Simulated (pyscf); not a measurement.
PySCF, gas phase, ωB97X-D3(BJ)/def2-SVP geometries. Correlated levels are frozen-core, on RHF or UHF. ΔMP2 is the change of the MP2 total energy from the triple- to the quadruple-zeta basis.

Estimate by transition-state theory (the high-pressure limit) the rate constant of :HC–CH=C=CH₂ [singlet] → H₂C=C=C=CH₂ (singlet surface; C–H broken, C–H formed) at 900 K, with CCSD(T)/def2-TZVPP + ΔMP2(QZVPP) energies (ideal gas, 1 atm, RRHO with modes under 100 cm⁻¹ raised to 100, one conformer, R ln 2 for rigid chiral ones; no tunnelling).

The electronic barrier is 13.9 kcal/mol and the thermal terms add -0.9, so ΔG‡ = 13.0 kcal/mol. With k_BT/h = 1.88e+13 s⁻¹ and RT = 1.788 kcal/mol, k = 1.3e+10 s⁻¹, a half-life of 5.3e-11 s through this channel alone. Wigner's tunnelling factor for 366i cm⁻¹ would be 1.01. A shift of 1 kcal/mol in the barrier changes k by a factor 1.7. :HC–CH=C=CH₂ [singlet] lies 66.6 kcal/mol over its isomer HC≡C–CH=CH₂, and others may lie lower still (electronic energy, ωB97M-D3(BJ)). H₂C=C=C=CH₂ lies 7.2 kcal/mol over its isomer HC≡C–CH=CH₂, and others may lie lower still (electronic energy, ωB97M-D3(BJ)). This is the saddle that the search found; another between the same sides may lie lower. A restricted singlet here is unstable towards spin polarisation, as is usual where a triplet lies low; its energy is less safe. The CCSD(T) − MP2 part came from the unnamed code, without density fitting, on the same reference.
